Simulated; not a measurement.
System: fcc Au. Method: LDA (plane waves, PAW).

Numerical settings: plane-wave cutoff 520 eV, 18×18×18 k mesh, Fermi–Dirac smearing 0.1 eV, perturbation theory, force constants from a 6×6×6 q mesh, scalar-relativistic PAW data made under PBE.

Quasi-harmonic results against temperature at zero pressure (zero-point motion included, B isothermal):

| T (K) | a (Å) | linear α (10⁻⁶/K) | B (GPa) | C_P (J/K per mol of atoms) | Grüneisen γ |
|---|---|---|---|---|---|
| 200 | 4.0601 | 14.62 | 181.5 | 24.81 | 3.33 |
| 300 | 4.0663 | 15.70 | 174.5 | 25.89 | 3.36 |
| 400 | 4.0729 | 16.72 | 167.0 | 26.69 | 3.41 |
| 500 | 4.0799 | 17.85 | 158.9 | 27.46 | 3.46 |
| 600 | 4.0875 | 19.19 | 150.3 | 28.32 | 3.52 |
| 700 | 4.0957 | 20.84 | 140.9 | 29.34 | 3.59 |
| 800 | 4.1046 | 22.91 | 130.8 | 30.58 | 3.68 |

The crystal is taken as a harmonic solid at every temperature: melting, phase changes and anharmonicity beyond the change of volume are not seen.
